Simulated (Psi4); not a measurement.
# C4H5F (SMILES C=CC(=C)F), step by step

Aim: a series of 10 runs (PBE-D4/def2-SVP, PBE0-D4/def2-TZVP, PBE-D4/def2-TZVPP, r2SCAN-D4/def2-TZVPP, B3LYP-D4/def2-TZVPP, PBE0-D4/def2-TZVPP, wB97M-V/def2-TZVPP, CCSD(T)/def2-TZVPP, and more) of C4H5F. 

Program for the calculation: Psi4 1.11.

## 1. The structure to begin with

C4H5F: 10 atoms, total charge 0, spin state singlet. SMILES: `C=CC(=C)F`. The coordinates come from a GFN2-xTB, rattled relaxation. This is one conformer, not always the lowest. The run starts from this shape.

Bond lengths: C1–C2 1.291 Å, C2–C3 1.456 Å, C3–C4 1.322 Å, C3–F5 1.359 Å, C1–H6 1.021 Å, C1–H7 1.062 Å, C2–H8 1.116 Å, C4–H9 1.001 Å, C4–H10 1.103 Å. Some angles: C1–C2–C3 127.2°, C2–C3–C4 131.4°, C2–C3–F5 109.5°, C4–C3–F5 118.8°, C1–C2–H8 124.2°, C3–C2–H8 108.6°, C2–C1–H6 120.6°, C2–C1–H7 122.8°, C3–C4–H9 123.5°, C3–C4–H10 117.9°.

## 2. A geometry optimisation at PBE-D4/def2-SVP (density fitting) (run 1)

File c4h5f.py:

```python
import psi4

psi4.set_memory(4400000000)
psi4.set_num_threads(2)
psi4.core.set_output_file('run.log', False)

molecule = psi4.geometry("""
0 1
C     -1.468514    -0.600782    -0.901149
C     -0.665277    -0.330738     0.072583
C      0.621512     0.345825    -0.009749
C      1.526322     0.619281     0.914680
F      0.914738     0.608580    -1.310652
H     -2.342044    -1.100939    -0.730882
H     -1.206703    -0.455574    -1.920592
H     -0.874878    -0.569491     1.142769
H      2.359551     1.143723     0.734357
H      1.269409     0.406332     1.966335
symmetry c1
""")

psi4.set_options({
    'basis': 'def2-SVP',
    'scf_type': 'df',
    'geom_maxiter': 60,
    'max_force_g_convergence': 0.0005,
})

e_tot, wfn = psi4.optimize('pbe-d4', return_wfn=True)
print(f'total energy {e_tot:.8f} hartree = {e_tot * 27.211386:.5f} eV')
print(molecule.to_string(dtype='xyz', units='Angstrom'))
```

The run is started by

```sh
$ python c4h5f.py
```

run.log:

```text
gradient() will perform analytic gradient computation.

   => Loading Basis Set <=

    Name: DEF2-SVP
    Role: ORBITAL
    Keyword: BASIS

   => PBE-D4(BJ,EEQ)ATM: Empirical Dispersion <=

        a1 =       0.385750
        a2 =       4.806885
       alp =      16.000000
        s6 =       1.000000
        s8 =       0.959481
        s9 =       1.000000
        ga =       3.000000
        gc =       2.000000
        wf =       6.000000

         ---------------------------------------------------------
                                   SCF
                              RKS Reference
                        2 Threads,   4196 MiB Core
         ---------------------------------------------------------

  ==> Geometry <==

    Molecular point group: c1
    Full point group: C1

    Geometry (in Angstrom), charge = 0, multiplicity = 1:

       Center              X                  Y                   Z               Mass
    ------------   -----------------  -----------------  -----------------  -----------------
         C           -1.700978861339    -0.758819409697    -0.584888832620    12.000000000000
         C           -0.897741861339    -0.488775409697     0.388843167380    12.000000000000
         C            0.389047138661     0.187787590303     0.306511167380    12.000000000000
[... 6 lines of this table left out ...]
         H            1.036944138661     0.248294590303     2.282595167380     1.007825032230

  Running in c1 symmetry.

  Rotational constants: A =      0.34774  B =      0.14311  C =      0.10143 [cm^-1]
  Rotational constants: A =  10425.07899  B =   4290.39456  C =   3040.64823 [MHz]
  Nuclear repulsion =  161.268821969386636

  Charge       = 0
  Multiplicity = 1
  Electrons    = 38
  Nalpha       = 19
  Nbeta        = 19

  ==> Algorithm <==

  SCF Algorithm Type is DF.
  DIIS enabled.
  MOM disabled.
  Fractional occupation disabled.
  Guess Type is SAD.
  Energy threshold   = 1.00e-08
  Density threshold  = 1.00e-08
  Integral threshold = 1.00e-12

  ==> Primary Basis <==

  Basis Set: DEF2-SVP
    Blend: DEF2-SVP
    Number of shells: 45
    Number of basis functions: 95
    Number of Cartesian functions: 100
    Spherical Harmonics?: true
    Max angular momentum: 2

  ==> DFT Potential <==

   => LibXC <=

    Version 7.1.2

   => Composite Functional: PBE-D4BJEEQATM <=

    PBE GGA Exchange-Correlation Functional

    Deriv               =              1
    GGA                 =           TRUE
    Meta                =          FALSE

    Exchange Hybrid     =          FALSE
    MP2 Hybrid          =          FALSE

   => Exchange Functionals <=

    1.0000     XC_GGA_X_PBE

   => Correlation Functionals <=

    1.0000     XC_GGA_C_PBE

   => LibXC Density Thresholds  <==

    XC_GGA_C_PBE:  1.00E-12
    XC_GGA_X_PBE:  1.00E-15

   => Molecular Quadrature <=

    Radial Scheme          =       TREUTLER
    Pruning Scheme         =           NONE
    Nuclear Scheme         =       TREUTLER

    Blocking Scheme        =         OCTREE
    BS radius alpha        =              1
    Pruning alpha          =              1
    Radial Points          =             75
    Spherical Points       =            302
    Total Points           =         214192
    Total Blocks           =           1670
    Max Points             =            256
    Max Functions          =             94
    Weights Tolerance      =       1.00E-15

   => Loading Basis Set <=

    Name: (DEF2-SVP AUX)
    Role: JKFIT
    Keyword: DF_BASIS_SCF

  ==> Integral Setup <==

  DFHelper Memory: AOs need 0.034 GiB; user supplied 2.611 GiB.
  SCF_SUBTYPE=INCORE selected. In-core MEM_DF algorithm will be used.
  Using in-core AOs.

  ==> MemDFJK: Density-Fitted J/K Matrices <==

    J tasked:                   Yes
    K tasked:                    No
    wK tasked:                   No
    Memory [MiB]:              2673
    Algorithm:                 Core
    Schwarz Cutoff:           1E-12
    Mask sparsity (%):       1.6177
    Fitting Condition:        1E-10

   => Auxiliary Basis Set <=

  Basis Set: (DEF2-SVP AUX)
    Blend: DEF2-UNIVERSAL-JKFIT
    Number of shells: 155
    Number of basis functions: 467
    Number of Cartesian functions: 549
    Spherical Harmonics?: true
    Max angular momentum: 4

  Cached 100.0% of DFT collocation blocks in 0.462 [GiB].

  Minimum eigenvalue in the overlap matrix is 1.6050418367E-03.
  Reciprocal condition number of the overlap matrix is 2.9378356335E-04.
    Using symmetric orthogonalization.

  ==> Pre-Iterations <==

  SCF Guess: Superposition of Atomic Densities via on-the-fly atomic UHF (no occupation information).

   -------------------------
    Irrep   Nso     Nmo
   -------------------------
     A         95      95
   -------------------------
    Total      95      95
   -------------------------

  ==> Iterations <==

                           Total Energy        Delta E     RMS |[F,P]|

[... 2 lines left out ...]
   @DF-RKS iter   2:  -253.98501569269573    2.81363e-01   1.16411e-02 ADIIS/DIIS
[... 2 lines left out ...]
   @DF-RKS iter   5:  -254.72033189776025   -7.96264e-03   5.28000e-04 ADIIS/DIIS
[... 2 lines left out ...]
   @DF-RKS iter   8:  -254.72182317829024   -1.00074e-05   1.40020e-05 DIIS
[... 2 lines left out ...]
   @DF-RKS iter  11:  -254.72182405628499   -1.20326e-09   6.56156e-08 DIIS
[... 2 lines left out ...]
  Energy and wave function converged.
[... 38 lines left out ...]
    Nuclear Repulsion Energy =            161.2688219693866358
[... 2 lines left out ...]
    DFT Exchange-Correlation Energy =     -33.7112982964133749
[... 2 lines left out ...]
    Total Energy =                       -254.7218240563097140
[... 16 lines left out ...]
 Dipole Z            :         -3.1476524            3.5379365            0.3902841
[... 123 lines left out ...]
	Measures of convergence in internal coordinates in au.
[... 87 lines left out ...]
    Weights Tolerance      =       1.00E-15
[... 59 lines left out ...]
   @DF-RKS iter   1:  -254.73903531678303   -8.51647e-02   8.05441e-04 ADIIS/DIIS
[... 2 lines left out ...]
   @DF-RKS iter   4:  -254.74252721756122   -6.52766e-04   1.06437e-04 ADIIS/DIIS
[... 2 lines left out ...]
   @DF-RKS iter   7:  -254.74257943276237   -1.29308e-06   2.91807e-06 DIIS
[... 2 lines left out ...]
   @DF-RKS iter  10:  -254.74257947114688   -1.52909e-10   2.10993e-08 DIIS
[... 8 lines left out ...]
    Final Occupation by Irrep:
[... 10 lines left out ...]
    One-Electron Energy =                -660.4563062222266581
[... 2 lines left out ...]
    Empirical Dispersion Energy =          -0.0061879373357116
[... 16 lines left out ...]
 Dipole X            :          2.4010785           -2.6261853           -0.2251068
[... 44 lines left out ...]
    Weights Tolerance      =       1.00E-15
[... 54 lines left out ...]
	   Step    Total Energy     Delta E     Max Force     RMS Force      Max Disp      RMS Disp
[... 108 lines left out ...]
                           Total Energy        Delta E     RMS |[F,P]|
[... 3 lines left out ...]
   @DF-RKS iter   2:  -254.74219842895951    1.18653e-03   5.76084e-04 ADIIS/DIIS
[... 2 lines left out ...]
   @DF-RKS iter   5:  -254.74366363790838   -3.74086e-06   1.19477e-05 DIIS
[... 2 lines left out ...]
   @DF-RKS iter   8:  -254.74366439420248   -1.56058e-09   1.00217e-07 DIIS
[... 2 lines left out ...]
  Energy and wave function converged.
[... 16 lines left out ...]
    Nuclear Repulsion Energy =            158.4879070028579520
[... 2 lines left out ...]
    DFT Exchange-Correlation Energy =     -33.5822512091624077
[... 2 lines left out ...]
    Total Energy =                       -254.7436643942516525
[... 16 lines left out ...]
 Dipole Z            :         -3.1622184            3.5550324            0.3928139
[... 92 lines left out ...]
	Measures of convergence in internal coordinates in au.
[... 76 lines left out ...]
    Weights Tolerance      =       1.00E-15
[... 22 lines left out ...]
   @DF-RKS iter   1:  -254.74369214296868    1.39659e-03   8.64296e-05 DIIS
[... 2 lines left out ...]
   @DF-RKS iter   4:  -254.74372242487075   -4.11838e-06   1.28851e-05 DIIS
[... 2 lines left out ...]
   @DF-RKS iter   7:  -254.74372334843807   -2.79036e-09   3.06176e-07 DIIS
[... 2 lines left out ...]
  Energy and wave function converged.
[... 16 lines left out ...]
    Nuclear Repulsion Energy =            158.5534933322667825
[... 2 lines left out ...]
    DFT Exchange-Correlation Energy =     -33.5824238760596856
[... 2 lines left out ...]
    Total Energy =                       -254.7437233488566051
[... 16 lines left out ...]
 Dipole Z            :         -3.1600716            3.5444003            0.3843288
[... 92 lines left out ...]
	Measures of convergence in internal coordinates in au.
[... 76 lines left out ...]
    Weights Tolerance      =       1.00E-15
[... 22 lines left out ...]
   @DF-RKS iter   1:  -254.74372970736388    4.17745e-04   2.40595e-05 DIIS
[... 2 lines left out ...]
   @DF-RKS iter   4:  -254.74373198126597   -5.29408e-07   4.11834e-06 DIIS
[... 2 lines left out ...]
   @DF-RKS iter   7:  -254.74373207209848   -4.61284e-10   1.24847e-07 DIIS
[... 2 lines left out ...]
  Energy and wave function converged.
[... 19 lines left out ...]
    Virtual:

      20A     -0.071338    21A      0.037717    22A      0.040677
      23A      0.070783    24A      0.087233    25A      0.092993
      26A      0.133147    27A      0.160180    28A      0.236021
[... 21 lines of this table left out ...]
      92A      3.121335    93A      3.204455    94A      3.462641
      95A      3.738127

    Final Occupation by Irrep:
              A
    DOCC [    19 ]
    NA   [    19 ]
    NB   [    19 ]

  @DF-RKS Final Energy:  -254.74373207217101

   => Energetics <=

    Nuclear Repulsion Energy =            158.5594405955129957
    One-Electron Energy =                -661.1795222364171423
    Two-Electron Energy =                 281.4650070184330275
    DFT Exchange-Correlation Energy =     -33.5824535072321879
    Empirical Dispersion Energy =          -0.0062039424677357
    VV10 Nonlocal Energy =                  0.0000000000000000
    Total Energy =                       -254.7437320721710137

Computation Completed

Properties will be evaluated at   0.000000,   0.000000,   0.000000 [a0]

Properties computed using the SCF density matrix

 Multipole Moments:

 ------------------------------------------------------------------------------------
     Multipole            Electronic (a.u.)      Nuclear  (a.u.)        Total (a.u.)
 ------------------------------------------------------------------------------------

 L = 1.  Multiply by 2.5417464519 to convert [e a0] to [Debye]
 Dipole X            :          2.4008086           -2.6143083           -0.2134997
 Dipole Y            :          1.5605304           -1.7108879           -0.1503576
 Dipole Z            :         -3.1605658            3.5421557            0.3815899
 Magnitude           :                                                    0.4623855

 ------------------------------------------------------------------------------------

	total time  =          6 seconds =       0.10 minutes

         ------------------------------------------------------------
                                   SCF GRAD
         ------------------------------------------------------------

  ==> Geometry <==

    Molecular point group: c1
    Full point group: C1

    Geometry (in Angstrom), charge = 0, multiplicity = 1:

       Center              X                  Y                   Z               Mass
    ------------   -----------------  -----------------  -----------------  -----------------
         C           -1.717034891325    -0.802342069419    -0.589838362895    12.000000000000
         C           -0.890303087437    -0.496353373703     0.432789899013    12.000000000000
         C            0.396846102164     0.169749566973     0.269212619598    12.000000000000
[... 6 lines of this table left out ...]
         H            1.008893589463     0.257335626095     2.299219320019     1.007825032230

  Nuclear repulsion =  158.559440595512996

   => Molecular Quadrature <=

    Radial Scheme          =       TREUTLER
    Pruning Scheme         =           NONE
    Nuclear Scheme         =       TREUTLER

    Blocking Scheme        =         OCTREE
    BS radius alpha        =              1
    Pruning alpha          =              1
    Radial Points          =             75
    Spherical Points       =            302
    Total Points           =         214450
    Total Blocks           =           1653
    Max Points             =            256
    Max Functions          =             94
    Weights Tolerance      =       1.00E-15

  -Total Gradient:
     Atom            X                  Y                   Z
    ------   -----------------  -----------------  -----------------
       1       -0.000080444197     0.000029301291    -0.000039045665
       2       -0.000041567239     0.000188195186     0.000002104404
       3        0.000109539394    -0.000367778322     0.000192399162
[... 6 lines of this table left out ...]
      10        0.000013100075     0.000044252871    -0.000027066316

	total time  =          1 seconds =       0.02 minutes

    			-----------------------------------------

    			 OPTKING 3.0: for geometry optimizations

    			        with contributions from

    			-----------------------------------------

	                            ===> Fragment 1 <==

	 Z (Atomic Numbers)          Masses                          Geom
	       6.000000            12.000000         -3.24472569 -1.51620677 -1.11463296
	       6.000000            12.000000         -1.68242900 -0.93797194  0.81785438
	       6.000000            12.000000          0.74993045  0.32078019  0.50873812
[... 6 lines of this table left out ...]
	       1.000000             1.007825          1.90653257  0.48629386  4.34489482

	 - Coordinate -           - BOHR/RAD -       - ANG/DEG -
	 R(1,2)           =         2.551398           1.350142
	 R(1,6)           =         2.078257           1.099766
	 R(1,7)           =         2.079352           1.100346
[... 29 lines of this table left out ...]
	 D(7,1,2,8)       =        -3.140139        -179.916713

	        --- Internal Coordinate Step in ANG or DEG, aJ/ANG or AJ/DEG ---
	-------------------------------------------------------------------------------
	           Coordinate      Previous         Force          Change          New
	           ----------      --------        ------          ------        ------
	               R(1,2)       1.35014       -0.00041       -0.00001       1.35013
	               R(1,6)       1.09977       -0.00001       -0.00000       1.09976
	               R(1,7)       1.10035        0.00070        0.00011       1.10045
[... 29 lines of this table left out ...]
	           D(7,1,2,8)    -179.91671       -0.00000       -0.08981    -180.00652
	-------------------------------------------------------------------------------

	                                 ==> Convergence Check <==

	Measures of convergence in internal coordinates in au.

	Criteria marked as inactive (o), active & met (*), and active & unmet ( ).

	----------------------------------------------------------------------------------------------
	   Step    Total Energy     Delta E     Max Force     RMS Force      Max Disp      RMS Disp
	----------------------------------------------------------------------------------------------
	  Convergence Criteria              o    5.00e-04 *             o             o             o
	----------------------------------------------------------------------------------------------
	     5    -254.74373207   -8.72e-06 o    1.92e-04 *    6.66e-05 o    3.10e-03 o    1.00e-03 o  ~
	----------------------------------------------------------------------------------------------

Next Geometry in Ang
	Fragment 1 (Ang)

	    C  -1.7167383626  -0.8025807671  -0.5898699133
	    C  -0.8897443600  -0.4969460810   0.4326424118
	    C   0.3966147107   0.1704641491   0.2689867188
[... 6 lines of this table left out ...]
	    H   1.0082126596   0.2573160053   2.2993137634

    Final optimized geometry and variables:
    Molecular point group: c1
    Full point group: C1

    Geometry (in Angstrom), charge = 0, multiplicity = 1:

    C           -1.717034891325    -0.802342069419    -0.589838362895
    C           -0.890303087437    -0.496353373703     0.432789899013
    C            0.396846102164     0.169749566973     0.269212619598
[... 6 lines of this table left out ...]
    H            1.008893589463     0.257335626095     2.299219320019

[set-up sections that repeat, and orbital energies of the middle runs, are left out above]
```

On the terminal:

```text
Some dependencies such as QCElemental have not yet finished migration to pydantic v2. If issues are encountered please downgrade pydantic or upgrade QCElemental as appropriate
	Previous geometry is closer to target in internal coordinates, so using that one.

	Best geometry has RMS(Delta(q)) = 4.61e-04

	Unable to completely converge to displaced geometry.
	RMS(dx):  1.822e-07 	Max(dx):  6.524e-07 	RMS(dq):  1.464e-06
	Previous geometry is closer to target in internal coordinates, so using that one.

	Best geometry has RMS(Delta(q)) = 1.05e-06

Optimizer: Optimization complete!
total energy -254.74373207 hartree = -6931.93002 eV
10
0 1 C4FH5
C                    -1.717034891325    -0.802342069419    -0.589838362895
C                    -0.890303087437    -0.496353373703     0.432789899013
C                     0.396846102164     0.169749566973     0.269212619598
C                     1.256767563864     0.496282230409     1.256971488776
F                     0.712312839106     0.471266723162    -1.011246028474
H                    -2.678102064932    -1.307438562234    -0.414587515814
H                    -1.447074656414    -0.553922746931    -1.627224727925
H                    -1.161938064433    -0.747269857282     1.471131864654
H                     2.206319154055     1.000513994567     1.032289499291
H                     1.008893589463     0.257335626095     2.299219320019
```

It took 45 s on 2 threads of AMD EPYC 7R43 (Zen 3), shared host; peak memory 0.83 GiB.

Steps, from the record of the run:

```csv
step,energy from the first frame kept (eV),largest force (eV/Å)
0,0.0000,4.9781
1,-0.5648,1.0178
2,-0.5943,0.3306
3,-0.5959,0.0950
4,-0.5961,0.0221
```

After the run. Bond lengths: C1–C2 1.350 Å, C2–C3 1.458 Å, C3–C4 1.350 Å, C3–F5 1.353 Å, C1–H6 1.100 Å, C1–H7 1.100 Å, C2–H8 1.102 Å, C4–H9 1.098 Å, C4–H10 1.098 Å. Some angles: C1–C2–C3 124.0°, C2–C3–C4 126.2°, C2–C3–F5 114.4°, C4–C3–F5 119.4°, C1–C2–H8 120.7°, C3–C2–H8 115.3°, C2–C1–H6 121.2°, C2–C1–H7 120.8°, C3–C4–H9 120.8°, C3–C4–H10 119.9°.

(Part 1 of 3 ends here.)
